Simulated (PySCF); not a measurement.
Gas-phase reaction: 4 CH2Cl2 + 3 C2H2 (acetylene) ⇌ 4 t-C2H2Cl2 + 2 CH3

Method: PySCF energies plus ideal-gas RRHO corrections (1 bar). † marks an energy on the PBE0/def2-TZVP geometry and frequencies; other levels use their own. CCSD(T) freezes the core. 6-31G* has spherical d functions here. Open shells (unrestricted): CH3 (multiplicity 2); the rest are closed-shell singlets. B3LYP is the form with VWN-RPA correlation. CCSD(T) isn't extrapolated to the basis-set limit; its ΔH°(298 K) is -70.0 kJ in def2-SVP and -20.3 kJ in def2-TZVPP. The harmonic model lacks anharmonicity and excited electronic states, which grow with temperature; levels with a mode under 35 cm⁻¹ are left out.

```
level                ΔE electronic, kJ  ΔH°(298 K), kJ  ΔS°(298 K), J/K  ΔG°(1000 K), kJ
-------------------  -----------------  --------------  ---------------  ---------------
B3LYP/6-31G*                       -73             -80             -134               52
B3LYP/def2-TZVP†                   -35             -42             -132               86
BLYP/def2-TZVP†                    -21             -29             -132              100
CCSD(T)/def2-SVP†                  -63             -70             -132               59
CCSD(T)/def2-TZVPP†                -13             -20             -132              108
M06-2X/def2-TZVP†                  -11             -18             -132              110
PBE0/def2-TZVP                     -85             -93             -132               36
LDA/def2-TZVP†                     -95            -102             -132               26
ωB97X-V/def2-TZVP†                 -34             -42             -132               87
```
ΔH° is lowest at LDA/def2-TZVP† and highest at M06-2X/def2-TZVP†. No reference value is set beside these.
